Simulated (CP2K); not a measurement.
# B2H4O (SMILES BBO): HF-D4/pcseg-0 (ngrids 5)

What is the vertical electron affinity of B2H4O at HF-D4/pcseg-0 (ngrids 5)? Input form: an ASE script.

The calculation is run with CP2K 2026.2.

2 further runs of the same task are left out: 2 set aside as unsound or not needed.

## (1) Starting point

B2H4O: 7 atoms, total charge 0, spin state singlet. SMILES: `BBO`. The coordinates come from a GFN2-xTB relaxation. This is one conformer, not always the lowest.

Bond lengths: B1–B2 1.656 Å, B2–O3 1.342 Å, B1–H4 1.172 Å, B1–H5 1.172 Å, B2–H6 1.199 Å, O3–H7 0.958 Å. Angles: B1–B2–O3 124.4°, B1–B2–H6 117.2°, O3–B2–H6 118.4°, B2–B1–H4 122.2°, B2–B1–H5 122.2°, B2–O3–H7 117.6°, H4–B1–H5 115.3°.

## (2) Energy and gradient at HF-D4/pcseg-0 (ngrids 5)

molecule.xyz reads:

```xyz
7

B     -0.996720     0.200310    -0.648340
B      0.421820     0.093520     0.198900
O      0.818490    -0.991680     0.881090
H     -1.061800    -0.047930    -1.791730
H     -1.976400     0.635080    -0.174010
H      1.134740     1.056980     0.196270
H      1.659870    -0.946270     1.337820
```

job.py reads:

```python
import numpy as np
from ase.io import read
from ase.calculators.cp2k import CP2K

atoms = read("molecule.xyz")
atoms.set_cell([13.6, 12.0, 13.1])
atoms.center()
cp2k_input = """
&FORCE_EVAL
  METHOD QS
  &DFT
    BASIS_SET_FILE_NAME ./pcseg_0.basis
    POTENTIAL_FILE_NAME POTENTIAL
    &QS
      METHOD GAPW
      EPS_DEFAULT 1.0E-10
    &END QS
    &MGRID
      CUTOFF 280
      REL_CUTOFF 60
      NGRIDS 5
    &END MGRID
    &POISSON
      PERIODIC NONE
      POISSON_SOLVER MULTIPOLE
    &END POISSON
    &SCF
      SCF_GUESS ATOMIC
      EPS_SCF 1.0E-06
      MAX_SCF 100
      ADDED_MOS 10
      &DIAGONALIZATION
        ALGORITHM STANDARD
      &END DIAGONALIZATION
      &MIXING
        METHOD DIRECT_P_MIXING
        ALPHA 0.4
      &END MIXING
    &END SCF
    &XC
      &XC_FUNCTIONAL NONE
      &END XC_FUNCTIONAL
      &HF
        FRACTION 1
        &SCREENING
          EPS_SCHWARZ 1.0E-09
        &END SCREENING
        &MEMORY
          MAX_MEMORY 1050
        &END MEMORY
      &END HF
      &VDW_POTENTIAL
        POTENTIAL_TYPE PAIR_POTENTIAL
        &PAIR_POTENTIAL
          TYPE DFTD4
          REFERENCE_FUNCTIONAL HF
        &END PAIR_POTENTIAL
      &END VDW_POTENTIAL
    &END XC
    &PRINT
      &MOMENTS
        PERIODIC F
        REFERENCE COM
        MAX_MOMENT 1
      &END MOMENTS
      &MO ON
        ENERGIES T
        OCCUPATION_NUMBERS T
        NDIGITS 6
        &EACH
          QS_SCF 0
        &END EACH
        ADD_LAST NUMERIC
      &END MO
      &HIRSHFELD OFF
      &END HIRSHFELD
    &END PRINT
  &END DFT
  &SUBSYS
    &KIND B
      BASIS_SET pcseg-0
      POTENTIAL ALL
    &END KIND
    &KIND O
      BASIS_SET pcseg-0
      POTENTIAL ALL
    &END KIND
    &KIND H
      BASIS_SET pcseg-0
      POTENTIAL ALL
    &END KIND
  &END SUBSYS
&END FORCE_EVAL
"""
calc = CP2K(command="cp2k.psmp -s", label="gas", inp=cp2k_input, basis_set=None, basis_set_file=None, potential_file=None, pseudo_potential=None, xc=None, cutoff=None, max_scf=None, charge=None, uks=False,
            force_eval_method=None, print_level="LOW", poisson_solver=None, stress_tensor=False)
atoms.calc = calc
e = atoms.get_potential_energy()
f = atoms.get_forces()
print(f"energy = {e:.6f} eV")
print("forces (eV/angstrom):")
for s, v in zip(atoms.get_chemical_symbols(), f):
    print(f"{s:2s} {v[0]:10.5f} {v[1]:10.5f} {v[2]:10.5f}")
```

On the command line:

```sh
OMP_NUM_THREADS=1 python job.py
```

The log of the run:

```text
energy = -3434.254840 eV
forces (eV/angstrom):
B     0.13440   -0.01759    0.08993
B    -0.60269    1.86527   -1.12516
O     0.25708   -1.66695    0.84510
H     0.00508   -0.19150   -0.55294
H    -0.47143    0.16466    0.29503
H     0.10732    0.11623    0.00990
H     0.57102   -0.27057    0.43601
```

gas.out:

```text
CP2K| version string:                                       CP2K version 2026.2
 CP2K| Input file name                                                   gas.inp

 GLOBAL| Basis set file name                                     ./pcseg_0.basis
 GLOBAL| Potential file name                                           POTENTIAL
 GLOBAL| Coordinate file name                                      __STD_INPUT__
 GLOBAL| Method name                                                        CP2K
 GLOBAL| Project name                                                        gas
 GLOBAL| Run type                                                   ENERGY_FORCE
 GLOBAL| FFT library                                                       FFTW3
 GLOBAL| Diagonalization library                                       ScaLAPACK
 GLOBAL| Global print level                                                  LOW
 GLOBAL| Total number of message passing processes                             1
 GLOBAL| Number of threads for this process                                    1
 GLOBAL| CPU model name                                                  UNKNOWN

 GENERATE|  Preliminary Number of Bonds generated:                             0
 GENERATE|  Achieved consistency in connectivity generation.

 TOTAL NUMBERS AND MAXIMUM NUMBERS

[... 41 lines left out ...]
  Decoupling Energy:                                               0.0000002850
[... 5 lines left out ...]
  Decoupling Energy:                                               0.0000650915
[... 5 lines left out ...]
  Decoupling Energy:                                               0.0000746565
[... 5 lines left out ...]
  Decoupling Energy:                                               0.0000740098
[... 5 lines left out ...]
  Decoupling Energy:                                               0.0000739909
[... 6 lines left out ...]
  *** SCF run converged in    15 steps ***
[... 12 lines left out ...]
  Exchange-correlation energy:                                  0.00000000000000
[... 6 lines left out ...]
  Total energy:                                              -126.20654862433135
[... 20 lines left out ...]
  Decoupling Energy:                                               0.0000739893
[... 27 lines left out ...]
 -------------------------------------------------------------------------------
```

Wall time 15 s (1 thread of Arm Neoverse V1, shared host); peak memory 0.92 GiB.

## (3) The doublet anion, same level

molecule.xyz is that of step 2.

calc.py reads:

```python
import numpy as np
from ase.io import read
from ase.calculators.cp2k import CP2K

atoms = read("molecule.xyz")
atoms.set_cell([13.6, 12.0, 13.1])
atoms.center()
cp2k_input = """
&FORCE_EVAL
 METHOD Quickstep
 &DFT
  BASIS_SET_FILE_NAME ./pcseg_0.basis
  POTENTIAL_FILE_NAME POTENTIAL
  CHARGE -1
  MULTIPLICITY 2
  SPIN_POLARIZED T
  # Quickstep
  &QS
   METHOD GAPW
   EPS_DEFAULT 1.0E-10
  &END QS
  # real-space grids
  &MGRID
   CUTOFF 280
   REL_CUTOFF 60
   NGRIDS 5
  &END MGRID
  &POISSON
   PERIODIC NONE
   POISSON_SOLVER MULTIPOLE
  &END POISSON
  # self-consistent field
  &SCF
   SCF_GUESS ATOMIC
   EPS_SCF 1.0E-06
   MAX_SCF 50
   &OT
    MINIMIZER DIIS
    PRECONDITIONER FULL_ALL
   &END OT
   &OUTER_SCF
    EPS_SCF 1.0E-06
    MAX_SCF 8
   &END OUTER_SCF
  &END SCF
  # functional
  &XC
   &XC_FUNCTIONAL NONE
   &END XC_FUNCTIONAL
   # exact exchange
   &HF
    FRACTION 1
    &SCREENING
     EPS_SCHWARZ 1.0E-09
    &END SCREENING
    &MEMORY
     MAX_MEMORY 1050
    &END MEMORY
   &END HF
   &VDW_POTENTIAL
    POTENTIAL_TYPE PAIR_POTENTIAL
    &PAIR_POTENTIAL
     TYPE DFTD4
     REFERENCE_FUNCTIONAL HF
    &END PAIR_POTENTIAL
   &END VDW_POTENTIAL
  &END XC
  &PRINT
   &MOMENTS
    PERIODIC F
    REFERENCE COM
    MAX_MOMENT 1
   &END MOMENTS
   &MO_CUBES
    NLUMO 3
    NHOMO -1
    WRITE_CUBE F
   &END MO_CUBES
   &HIRSHFELD OFF
   &END HIRSHFELD
  &END PRINT
 &END DFT
 &SUBSYS
  &KIND B
   BASIS_SET pcseg-0
   POTENTIAL ALL
  &END KIND
  &KIND O
   BASIS_SET pcseg-0
   POTENTIAL ALL
  &END KIND
  &KIND H
   BASIS_SET pcseg-0
   POTENTIAL ALL
  &END KIND
 &END SUBSYS
&END FORCE_EVAL
"""
calculator = CP2K(command="cp2k.psmp -s", label="gas", inp=cp2k_input, basis_set=None, basis_set_file=None, potential_file=None, pseudo_potential=None, xc=None, cutoff=None, max_scf=None, charge=None, uks=False,
            force_eval_method=None, print_level="LOW", poisson_solver=None, stress_tensor=False)
atoms.calc = calculator
e = atoms.get_potential_energy()
f = atoms.get_forces()
print(f"energy = {e:.6f} eV")
print("forces (eV/angstrom):")
for s, v in zip(atoms.get_chemical_symbols(), f):
    print(f"{s:2s} {v[0]:10.5f} {v[1]:10.5f} {v[2]:10.5f}")
```

On the command line:

```sh
OMP_NUM_THREADS=1 python calc.py
```

The log of the run:

```text
energy = -3433.037948 eV
forces (eV/angstrom):
B     0.45963   -0.23887    0.36615
B    -2.26010    2.55231   -2.35346
O     1.12154   -2.79478    1.80930
H    -0.01067   -0.29773   -1.29896
H    -1.07642    0.50292    0.59240
H     1.10556    0.32175    0.49017
H     0.66124   -0.04605    0.39227
```

gas.out:

```text
CP2K| version string:                                       CP2K version 2026.2
 CP2K| Input file name                                                   gas.inp

 GLOBAL| Basis set file name                                     ./pcseg_0.basis
 GLOBAL| Potential file name                                           POTENTIAL
 GLOBAL| Coordinate file name                                      __STD_INPUT__
 GLOBAL| Method name                                                        CP2K
 GLOBAL| Project name                                                        gas
 GLOBAL| Run type                                                   ENERGY_FORCE
 GLOBAL| FFT library                                                       FFTW3
 GLOBAL| Diagonalization library                                       ScaLAPACK
 GLOBAL| Global print level                                                  LOW
 GLOBAL| Total number of message passing processes                             1
 GLOBAL| Number of threads for this process                                    1
 GLOBAL| CPU model name                                                  UNKNOWN

 GENERATE|  Preliminary Number of Bonds generated:                             0
 GENERATE|  Achieved consistency in connectivity generation.

 TOTAL NUMBERS AND MAXIMUM NUMBERS

[... 74 lines left out ...]
  Decoupling Energy:                                               0.0497352959
[... 15 lines left out ...]
  Decoupling Energy:                                               0.0499781407
[... 15 lines left out ...]
  Decoupling Energy:                                               0.0501901710
[... 15 lines left out ...]
  Decoupling Energy:                                               0.0502033291
[... 15 lines left out ...]
  Decoupling Energy:                                               0.0501990485
[... 15 lines left out ...]
  Decoupling Energy:                                               0.0502042469
[... 23 lines left out ...]
  Dispersion energy:                                           -0.01390124095180
[... 29 lines left out ...]
  Decoupling Energy:                                               0.0502030671
[... 21 lines left out ...]
  Dispersion energy:                                           -0.01390124095180
[... 49 lines left out ...]
  Decoupling Energy:                                               0.0502030860
[... 27 lines left out ...]
 -------------------------------------------------------------------------------
```

Run time: 74 s. Hardware: 1 thread of Arm Neoverse V1, shared host; peak memory 0.97 GiB.

## (4) Summary of results

Level: HF-D4/pcseg-0 (ngrids 5).

| quantity | value |
| --- | --- |
| singlet B2H4O: total energy | -126.20655 Eh |
| singlet B2H4O: dipole moment | 1.74 D |
| singlet B2H4O: HOMO energy | -11.30 eV |
| singlet B2H4O: LUMO energy | 2.11 eV |
| singlet B2H4O: HOMO–LUMO gap | 13.41 eV |
| singlet B2H4O: dispersion energy | -27.78 kJ/mol |
| doublet anion: total energy | -126.16183 Eh |
| doublet anion: HOMO energy (highest over α and β) | 0.41 eV |
| doublet anion: LUMO energy (lowest over α and β) | 9.52 eV |
| doublet anion: dispersion energy | -36.50 kJ/mol |
| doublet anion: ⟨S²⟩ | 0.760 |
| vertical electron affinity (to the doublet anion) | -1.217 eV |

**Reading.** The anion lies 1.22 eV (28 kcal/mol) above the neutral: the electron isn't bound at this level, and such a value depends on the basis. Without diffuse functions anions come out too high. Hartree–Fock misses the correlation that binds many anions. The HOMO (doublet anion) lies at positive energy, 0.41 eV: the electron is unbound at this level or held by a compact basis; values depend on the basis.
